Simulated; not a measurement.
# hcp Ru

These are PBE (PAW) values and carry that method's errors.

Run with plane-wave cutoff 500 eV, 5×5×5 k mesh, Fermi–Dirac smearing 0.1 eV, cell of 36 sites, scalar-relativistic PAW data made under PBE.

Cell: relaxed at this level.

| Item | Result |
|---|---|
| vacancy formation energy | 2.77 eV |
| vacancy formation energy before relaxation | 2.78 eV |

Note: energies are extrapolated to zero smearing, and mesh and cell size move such values by some hundredths of an eV or more.

Computed values are for the static lattice.

The result took around 27 core-minutes (rough).
